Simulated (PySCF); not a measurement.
# BCl (SMILES [B]Cl) at SVWN5/def2-TZVPPD

Aim: the vertical ionisation energy of BCl at SVWN5/def2-TZVPPD, from 2 runs. 

Program for the calculation: PySCF 2.14.0.

2 further runs of the same task are left out: 2 set aside as unsound or not needed.

### 1 The molecule

BCl: 2 atoms, total charge 0, spin state singlet. SMILES: `[B]Cl`. The shape is that of a PBE0-D4/def2-TZVP optimisation.

Bond lengths: B1–Cl2 1.718 Å.

### 2 The energy at SVWN5/def2-TZVPPD

File calc.py:

```python
from pyscf import gto, dft

molecule = gto.M(
    atom='''
B      0.000000     0.000000    -0.131638
Cl     0.000000     0.000000     3.114628
''',
    basis='def2-tzvppd',
    unit='bohr',
    spin=0,
    max_memory=1860,
    verbose=3,
)

mf = dft.RKS(molecule, xc='svwn')
mf.conv_tol = 1e-10
mf.grids.level = 5
mf.kernel()
if not mf.converged:
    mf = mf.newton().run(mf.mo_coeff, mf.mo_occ)

energy = mf.e_tot
print('E = %.10f Eh' % energy)
```

Run with:

```sh
$ OMP_NUM_THREADS=1 python calc.py
```

The program printed:

```text
converged SCF energy = -483.233126337623
E = -483.2331263376 Eh
```

It took 3.6 s on 1 thread of Arm Neoverse V1, shared host; peak memory 0.27 GiB.

### 3 The doublet cation at the same level

File job.py:

```python
from pyscf import gto, dft

molecule = gto.M(
    atom=[
    ('B', (-0.000000, -0.000000, -0.069660)),
    ('Cl', (0.000000, 0.000000, 1.648190)),
],
    spin=1,
    verbose=4,
    charge=1,
    max_memory=1860,
    basis='def2-tzvppd',
)

mf = dft.UKS(molecule)
mf.xc = 'svwn'
mf.conv_tol = 1e-10
mf.grids.level = 5
mf.kernel()
if not mf.converged:
    mf = mf.newton().run(mf.mo_coeff, mf.mo_occ)

e_final = mf.e_tot
print('E = %.10f Eh' % e_final)
```

Run with:

```sh
$ OMP_NUM_THREADS=1 python job.py
```

The program printed:

```text
PySCF version 2.14.0

[INPUT] num. atoms = 2
[INPUT] num. electrons = 21
[INPUT] charge = 1
[INPUT] spin (= nelec alpha-beta = 2S) = 1
[INPUT] symmetry False subgroup None
[INPUT] Mole.unit = angstrom
[INPUT] Symbol           X                Y                Z      unit          X                Y                Z       unit  Magmom
[INPUT]  1 B      0.000000000000   0.000000000000  -0.069660000000 AA    0.000000000000   0.000000000000  -0.131638321837 Bohr   0.0
[INPUT]  2 Cl     0.000000000000   0.000000000000   1.648190000000 AA    0.000000000000   0.000000000000   3.114627701247 Bohr   0.0

nuclear repulsion = 26.183929288471
number of shells = 30
number of NR pGTOs = 124
number of NR cGTOs = 88
basis = def2-tzvppd
ecp = {}

[... 77 lines left out ...]
converged SCF energy = -482.864808494343  <S^2> = 0.76012349  2S+1 = 2.010098
E = -482.8648084943 Eh
```

Run time: 6.6 s. Hardware: 1 thread of Arm Neoverse V1, shared host; peak memory 0.27 GiB.

### 4 What came out

At SVWN5/def2-TZVPPD:

```
                                          quantity          value
                         singlet BCl: total energy  -483.23313 Eh
                        singlet BCl: dipole moment         1.73 D
                          singlet BCl: HOMO energy       -6.31 eV
                          singlet BCl: LUMO energy       -3.17 eV
                        singlet BCl: HOMO–LUMO gap        3.15 eV
                      doublet cation: total energy  -482.86481 Eh
doublet cation: HOMO energy (highest over α and β)      -16.06 eV
 doublet cation: LUMO energy (lowest over α and β)      -13.54 eV
                              doublet cation: ⟨S²⟩          0.760
vertical ionisation energy (to the doublet cation)      10.022 eV
```

What this shows: Removing an electron at fixed nuclei costs 10.02 eV (231 kcal/mol). −ε(HOMO) before ionisation, 6.31 eV, is 3.71 eV below this ionisation energy.
